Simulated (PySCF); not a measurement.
**Telling isomers of C4H9NO apart by NMR**

A single conformation, isolated molecule, one averaged value for each set of equivalent atoms, non-relativistic. GIAO PBE0/pcSseg-1 shieldings; structure optimised with GFN2-xTB; J: B3LYP/pcJ-1 (spin–dipole term left out of most H,H and C,H couplings); PySCF 2.14.0 with density-fitted response routines.

δ = σ(ref) − σ, references computed at the same level: ¹H (σ = 31.72 ppm) and ¹³C (σ = 186.93 ppm) against TMS. Multiplet labels drop J under 1 Hz and among equivalent protons, and merge close values. Unscaled 3J(H,H) run several per cent high. Where no couplings were computed, multiplicities follow the n + 1 count of equivalent neighbours, and m marks all less simple cases (inequivalent or close neighbours, rings, F or P nearby). Acid and N–H amide carbonyl carbons lie up to 10 ppm further downfield in solution (hydrogen bonding). Shifts are as computed. Against solution values, carbons near 30 ppm lie about +3 ppm off and those near 130 ppm about +5 ppm. Of 1211 compounds with measured shifts, 218 miss one by over three times the rms of a fit or turn the order of signals round; such compounds aren't used in these exercises. OH and NH positions are gas-phase values without hydrogen bonding to other molecules.

(1) Tabulate the signals of `C1COCCN1`, `CCC(=O)NC` and their relative energies.

(2) What is the quickest way to tell C1COCCN1 from CCC(=O)NC?

## Answers

(1) 
| SMILES | carbon types | δC | δH | E rel. (kcal/mol) |
| --- | --- | --- | --- | --- |
| C1COCCN1 | 4×CH2 | 73.5, 51.4 | 3.57 (m, 4H), 2.81 (m, 4H), 0.15 (br s, 1H) | 28.3 |
| CCC(=O)NC | 1×C 1×CH2 2×CH3 | 172.2, 30.7, 26.2, 10.4 | 4.29 (br, 1H), 3.14 (d, 3H), 2.01 (q, 2H), 1.14 (t, 3H) | 0.0 |

Energies are electronic energies at PBE0/pcSseg-1 on these geometries, without zero-point or thermal terms, each for the one conformer computed, which needn't be the lowest.

(2) Count the carbon signals: 2 against 4. The first has an sp3 CH2 bonded to O at 73.5 ppm, the second an amide carbonyl carbon (C) at 172.2 ppm. In the proton spectra the most deshielded non-exchanging signals are 3.57 (m, 4H) and 3.14 (d, J = 5.3 Hz, 3H).

Wall-clock times with 15 atoms in the input: PBE0/pcSseg-1 NMR shielding (2 runs), 11 s each; B3LYP/pcJ-1 indirect spin-spin coupling, 35 s. They ran on one thread (processor not recorded). The times give a sense of scale, and aren't a controlled comparison.
